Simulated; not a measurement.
Geometry (Å), basis aug-cc-pVDZ:
```xyz
8

C      1.37760     0.01843     0.01132
C      0.10271     0.44662    -0.00225
H      2.05690     0.90276     0.01082
H     -0.21628     1.51104    -0.01231
C     -1.08780    -0.49381    -0.00561
H     -0.72120    -1.52504     0.00462
H     -1.74458    -0.35197     0.86878
H     -1.72994    -0.36423    -0.89269
```

Output of a run of the program:

```
WARN dft: RAYON_NUM_THREADS=4 ignored (pool sized by the plan → 4); use --threads N
Functional definition: HF
integrals: 0.19 GiB planned
1135 factors; integrals over basis functions are off by at most 8.3e-4 eV
mean field: 0.30 GiB planned
mean field evaluation 1: about -3165.5712 eV, gradient 2.5e1 eV
mean field evaluation 2: about -3165.5714 eV, gradient 2.5e1 eV
mean field evaluation 4: about -3167.7564 eV, gradient 3.8e0 eV
mean field evaluation 8: about -3167.8323 eV, gradient 1.6e-1 eV
mean field evaluation 16: about -3167.8257 eV, gradient 8.6e-1 eV
mean field -3167.83257429 eV, -116.4156998711 hartree, gradient 2.7e-6 eV, S^2 0.000000; 0 other end points of the search recorded, 0 dependent functions left out
3 core orbitals not correlated
reference -3167.83257429 eV, -116.4156998711 hartree; 9, 9 occupied and 102, 102 virtual orbitals, 1135 factors
densities: 1.05 GiB planned
second order -12.19674716 eV of doubles, -0.00000000 eV of singles
coupled cluster: 0.59 GiB planned
cycle   1  -12.72072216 eV  change   -5.2e-1 eV  update   9.3e-2
cycle   2  -13.07844325 eV  change   -3.6e-1 eV  update   3.1e-2
cycle   3  -13.17421436 eV  change   -9.6e-2 eV  update   2.2e-2
cycle   4  -13.18131755 eV  change   -7.1e-3 eV  update   1.0e-2
cycle   5  -13.17643175 eV  change    4.9e-3 eV  update   7.6e-3
cycle   6  -13.17678073 eV  change   -3.5e-4 eV  update   4.0e-3
cycle   7  -13.17694892 eV  change   -1.7e-4 eV  update   2.0e-3
cycle   8  -13.17665070 eV  change    3.0e-4 eV  update   9.6e-4
cycle   9  -13.17680169 eV  change   -1.5e-4 eV  update   4.6e-4
cycle  10  -13.17697464 eV  change   -1.7e-4 eV  update   1.8e-4
cycle  11  -13.17684470 eV  change    1.3e-4 eV  update   9.9e-5
cycle  12  -13.17687363 eV  change   -2.9e-5 eV  update   5.3e-5
cycle  13  -13.17688075 eV  change   -7.1e-6 eV  update   2.6e-5
cycle  14  -13.17688377 eV  change   -3.0e-6 eV  update   1.4e-5
cycle  15  -13.17689541 eV  change   -1.2e-5 eV  update   6.5e-6
cycle  16  -13.17689736 eV  change   -1.9e-6 eV  update   3.0e-6
perturbative correction -0.55040757 eV, -0.0202271052 hartree
the calculation of the forces begins
Total energy: -3181.55987922 eV, -116.9201690225 hartree
Atom 0 at     1.377603     0.018433     0.011325 Å, force     1.285561    -0.607468     0.014915 eV/Å
Atom 1 at     0.102709     0.446615    -0.002254 Å, force    -1.228353     0.259312    -0.012017 eV/Å
Atom 2 at     2.056901     0.902760     0.010819 Å, force     0.310719     0.249377     0.000848 eV/Å
Atom 3 at    -0.216280     1.511040    -0.012313 Å, force    -0.011389     0.418760    -0.003009 eV/Å
Atom 4 at    -1.087796    -0.493807    -0.005608 Å, force    -0.093909    -0.015920    -0.000670 eV/Å
Atom 5 at    -0.721201    -1.525042     0.004616 Å, force     0.151379    -0.448359     0.004379 eV/Å
Atom 6 at    -1.744583    -0.351973     0.868782 Å, force    -0.209867     0.074545     0.342039 eV/Å
Atom 7 at    -1.729938    -0.364230    -0.892685 Å, force    -0.204142     0.069754    -0.346485 eV/Å
Dipole moment:    -0.984807     0.308611    -0.010335 e Å
```

### Question
Write an input that produces this run.

### Answer
One answer among several that fit: 
Input:
```yaml
crystal:
  periodic: [false, false, false]
  atoms:
    - {symbol: C, position_ang: [1.37760322, 0.01843291, 0.01132496]}
    - {symbol: C, position_ang: [0.10270912, 0.44661529, -0.00225393]}
    - {symbol: H, position_ang: [2.05690146, 0.90275969, 0.01081884]}
    - {symbol: H, position_ang: [-0.21628020, 1.51104003, -0.01231293]}
    - {symbol: C, position_ang: [-1.08779556, -0.49380738, -0.00560757]}
    - {symbol: H, position_ang: [-0.72120087, -1.52504187, 0.00461626]}
    - {symbol: H, position_ang: [-1.74458285, -0.35197269, 0.86878207]}
    - {symbol: H, position_ang: [-1.72993823, -0.36423013, -0.89268502]}
basis:
  gaussian:
    orbitals: aug-cc-pVDZ
total_charge: -1
magnetization: {spin_polarized: false}
correlation: {method: ccsd_t, electrons: outside_noble_gas}
output: {forces: true}
```
